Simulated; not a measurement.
**Structure relaxation of Ga₅Ni**

Level of theory: DFT PBE, scalar-relativistic, plane waves, PAW.

Ga₅Ni was placed on the CaCu5 structure type (P6/mmm, No. 191), with Ni in place of Ca, Ga in place of Cu, at a guessed volume.

The final relaxation ran on this input, with the default PAW datasets:

```yaml
crystal:
  lattice:
    - [4.9843309708, 0.0, 0.0]
    - [-2.4921654854, 4.3165572416, 0.0]
    - [0.0, 0.0, 5.2905450795]
  atoms:
    - { symbol: Ga, position: [0.3333333333, 0.6666666667, 0.0] }
    - { symbol: Ga, position: [0.6666666667, 0.3333333333, 0.0] }
    - { symbol: Ga, position: [0.5, 0.0, 0.5] }
    - { symbol: Ga, position: [0.5, 0.5, 0.5] }
    - { symbol: Ga, position: [0.0, 0.5, 0.5] }
    - { symbol: Ni, position: [0.0, 0.0, 0.0] }
basis:
  ecutwfc: 420
kpoints:
  mp_grid: { grid: [12, 12, 8] }
hamiltonian:
  xc: pbe
scf:
  occupations: { method: gaussian, width: 0.1 }
output:
  forces: true
  stress: true
  eigenvalues: true
relax:
  adjacent_minimum: "off"
  f_tol: 0.01
  max_steps: 80
  cell: { stress_tol: 0.05 }
```

Launched as:

```bash
dft run input.yaml --threads 1 --pin off --max-ram 2560MiB --backend cpu --events-out ev --progress --plain --runs-dir out
```

The run took 3.2 min on 1 thread of Arm Neoverse V2, on a shared host, peak memory 0.64 GiB.

The program printed at the end:

```
SCF converged after 8 iterations
Free energy (F): -24752.734655 eV
Harris-Foulkes:  -24752.734655 eV  (|F-HF|=1.46e-11)
Internal energy: -24752.716102 eV  (E = F + TS)
E sigma→0 (E₀):  -24752.725379 eV
Entropy (-TS):   -0.018553 eV (-3.092 meV/atom)
Fermi energy:    9.473945 eV
--- Per-component energies (eV) ---
  E_band       = -624.583264
  E_kinetic    = 857.261935
  E_local      = -13748.624723  (includes V_loc(G=0)·N_el)
  E_nonlocal   = 2759.786568
  E_hartree    = 6239.032851
  E_xc         = -428.965569
  E_vxc        = -396.400707  (∫ρ·V_xc dr)
  E_paw        = -11568.964253  (= ΣΔE_a)
  E_vpaw       = -2574.672281  (= ΣTr[D̂ρ^β])
  E_aug_tail   = -0.000055  (compensation charges beyond the density's cutoff)
  E_ewald      = -8862.242855
  E_smearing   = -0.018553  (= −TS)
  E_closure    = 0.000000  (closes the sum)
  Σ components = -24752.734655   (vs F -24752.734655, Δ=0.00e0)
--- Forces (eV/Å), atoms counted from 1 ---
  atom   1  Ga     0.00000000     0.00000000     0.00000000
  atom   2  Ga     0.00000000     0.00000000     0.00000000
  atom   3  Ga     0.00000000     0.00000000     0.00000000
  atom   4  Ga     0.00000000     0.00000000     0.00000000
  atom   5  Ga     0.00000000     0.00000000     0.00000000
  atom   6  Ni     0.00000000     0.00000000     0.00000000
  max |Σ_I F_I| component: 9.25e-18 eV/Å
--- Stress (GPa, compression-positive) ---
       -0.002284       0.000000       0.000000
        0.000000      -0.002284       0.000000
        0.000000       0.000000       0.009021
  P = ⅓ Tr σ = 0.0015 GPa (0.015 kbar)
--- Relaxed structure (5 steps of the walk, 5 accepted, 1 SCFs on fresh bases) ---
  F+E_penalty+E_count = -24752.73465523 eV   max|allowed force component| = 8.172e-17 eV/Å   (the final SCF, on the basis selected at the relaxed cell)
  cell:  # Å, volume = 113.4954 Å³
    - [5.019154, 0.0, 0.000000]
    - [-2.509577, 4.346715, 0.000000]
    - [0.000000, 0.000000, 5.202196]
  atoms:
    - { symbol: Ga, position: [0.333333, 0.666667, 0.000000] }
    - { symbol: Ga, position: [0.666667, 0.333333, 0.0] }
    - { symbol: Ga, position: [0.5, 0.000000, 0.5] }
    - { symbol: Ga, position: [0.5, 0.500000, 0.5] }
    - { symbol: Ga, position: [0.000000, 0.500000, 0.5] }
    - { symbol: Ni, position: [0.000000, 0.000000, 0.000000] }
```

Total energies depend on the potentials used, so only differences within one code and one set of settings carry meaning.

The result has space group P6/mmm (No. 191). Around Ga on Wyckoff site c (2 atoms of the primitive cell) lie 3 Ni at 2.90 Å and 9 Ga at 2.90–2.98 Å; Ga on Wyckoff site g (3 atoms of the primitive cell) is coordinated by 4 Ga at 2.51 Å and 4 Ga at 2.98 Å; Ni has 6 Ga at 2.90 Å.

Against the elements it lies at 0.35 eV/atom. The zero of energy is the elements' standard structures at the same level; no fitted shifts are applied.

The k mesh leaves about 4 meV/atom of noise in metals.

A structure relaxed within its symmetry needn't be a true minimum.